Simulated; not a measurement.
## SiP, doublet: the ladder up to RCCSDT(Q)

Geometry: that of the SiP⁻, triplet, kept fixed.

```yaml
atoms:
  - { symbol: Si, position_ang: [0.0000, 0.0000, 0.0000] }
  - { symbol: P, position_ang: [0.0000, 0.0000, 2.1814] }
```

Basis aug-cc-pVDZ. Correlated methods freeze the noble-gas cores, which leaves 9 electrons in 44 orbitals. Prefix R: restricted or restricted open-shell reference; prefix U: unrestricted. Active spaces: valence = (9e, 8o) chosen from the atoms' valence shells.

Full CI isn't at hand for all of this; RCCSDT(Q) serves as the reference, and is uncertain by the last step of the cluster series or more. The frozen core follows each run's orbitals, which can shift R against U totals by a few meV.

Unrestricted rows (U) aren't spin-pure: their determinants' ⟨S²⟩ exceeds S(S+1) by up to 0.37, so they mix in states of higher spin. Coupled cluster chose its determinant by a search with trial CCSD, here up to 0.20 eV above the lowest Hartree–Fock solution of its kind, and MP2 stands on that determinant too.

* UHF ⟨S²⟩: 1.287
* ⟨S²⟩ of the determinant under UCCSD: 1.115
* T1 diagnostic (RCCSD): 0.0311
* largest doubles amplitude (RCCSD): 0.112
* T1 diagnostic (UCCSD): 0.0879

Question: From what is known of these methods and the diagnostics, rank them by the size of their error in total energy against RCCSDT(Q) in aug-cc-pVDZ, smallest first (an estimate: the text doesn't fix the numbers).
A. RCCSDT
B. NEVPT2 (valence space)
C. BCCD(T)
D. RMP2
E. UMP2

Answer: A (3.1 kJ/mol), C (7.5 kJ/mol), B (96.0 kJ/mol), D (115.4 kJ/mol), E (158.2 kJ/mol).

All errors are against RCCSDT(Q) in aug-cc-pVDZ. Within each family the higher level lies nearer, as is usual though not guaranteed.

Natural occupations of CASSCF (valence space) about the gap: 1.991 1.972 1.943 1.900 0.988 0.108 0.062 0.038; effectively unpaired electrons, Σ n²(2−n)², 1.11.

Cost: 90 timed runs behind this (inputs of 2 atoms) took 0.91 to 78 s of wall time each (median 9.3 s), on one thread of Arm Neoverse V1. Of these: BCCD(T)/aug-cc-pVDZ (5 runs), 1.6 to 17 s each; CCSD(T)/aug-cc-pVDZ (10 runs), 1.4 to 30 s each; CCSDT(Q)/aug-cc-pVDZ (10 runs), 12 to 78 s each. Launch command: `dft run in.yaml --threads 1 --pin off --events-out ev --progress --plain --max-ram 2393MiB`. This isn't a like-for-like benchmark. The hosts were shared, and the program was a development build.
